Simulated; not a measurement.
C3H6FNO can be A, `C=NC(C)(O)F`, or B, `NC(C=O)CF`.

Program: an electronic-structure code. Geometries: PBE0-D4/def2-TZVP. ΔE: electronic, gas phase. CCSD(T)/CBS is the MP2 limit (def2-TZVPP, def2-QZVPP) plus CCSD(T) − MP2 in def2-TZVPP, frozen cores. DFT in def2-TZVPP. B3LYP here is the variant with VWN-RPA as its local correlation; programs differ in this. One conformer a species, not always the lowest.

Q: Which is lower in electronic energy at CCSD(T)/CBS, and by how much? (Best estimate.)

A: The calculation gave: A, by 16.2 kJ/mol.

Q: Give E(B) − E(A) in kJ/mol with CCSD(T)/def2-SVP, LDA (SPW92), CCSD(T)/def2-TZVPP, B3LYP, CCSD/def2-TZVPP, r2SCAN-D4, HF/def2-TZVPP. (Estimate.)

A: the program gave: CCSD(T)/def2-SVP 19.9, LDA (SPW92) 20.3, CCSD(T)/def2-TZVPP 15.9, B3LYP 11.2, CCSD/def2-TZVPP 14.1, r2SCAN-D4 16.7, HF/def2-TZVPP 10.8. None reverses the order clearly.

Q: Does the order hold for the free energy at 298.15 K (harmonic terms from PBE0-D4)? (An estimate is asked.)

A: The calculation gave: Yes: G(B) − G(A) = +17.8 kJ/mol, for one conformer each.

Largest T1 diagnostic: 0.013.

In def2-TZVPP, CCSD(T) changes the Hartree–Fock value by +5.1 kJ/mol (the triples alone add +1.8 kJ/mol) and MP2 by +3.0 kJ/mol. Leaving LDA and LC-ωPBE aside and taking each functional with its dispersion term where it has one, the values spread over 9.8 kJ/mol, from revPBE-D4 to r2SCAN-D4. LDA lies +10.7 kJ/mol from PBE without D4.

Wall-clock times of runs on species here (12 atoms): revPBE-D4/def2-TZVPP single point (2 runs), 1.9 to 2.3 s each; PBE0-D4/def2-TZVPP single point (2 runs), 2.5 to 3.2 s each; MP2/def2-QZVPP single point (2 runs), 22 to 40 s each; CCSD(T)/def2-TZVPP single point (2 runs), 2.7 to 5.7 min each. They ran on 4 threads (processor not recorded). The program was a development build.
